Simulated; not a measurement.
Input for the program: R-CCSD(T)/aug-cc-pVDZ on C3H4 (SMILES C=C=C).

Input:
```yaml
crystal:
  periodic: [false, false, false]
  atoms:
    - {symbol: C, position_ang: [-0.07246815, -1.53934051, 3.21178979]}
    - {symbol: C, position_ang: [-0.08901531, -0.35105474, 3.73888572]}
    - {symbol: C, position_ang: [-0.10435326, 0.84120718, 4.25632195]}
    - {symbol: H, position_ang: [-0.98348436, -2.01586776, 2.86839807]}
    - {symbol: H, position_ang: [0.85296028, -2.09206034, 3.09772816]}
    - {symbol: H, position_ang: [0.00952165, 1.72363044, 3.63674187]}
    - {symbol: H, position_ang: [-0.23124782, 0.99190981, 5.32211713]}
basis:
  gaussian:
    orbitals: aug-cc-pVDZ
magnetization: {spin_polarized: false}
correlation: {method: ccsd_t, electrons: outside_noble_gas}
scf: {lower_state_search: off}
```

**Question.** Give the final energy of this run.

**Answer.** -116.3320 hartree (reference determinant -115.8768, T1 diagnostic 0.011).

**Question.** How many basis functions does it have, and what does it roughly cost on one machine?

**Answer.** 105 functions; roughly 6 core-seconds.
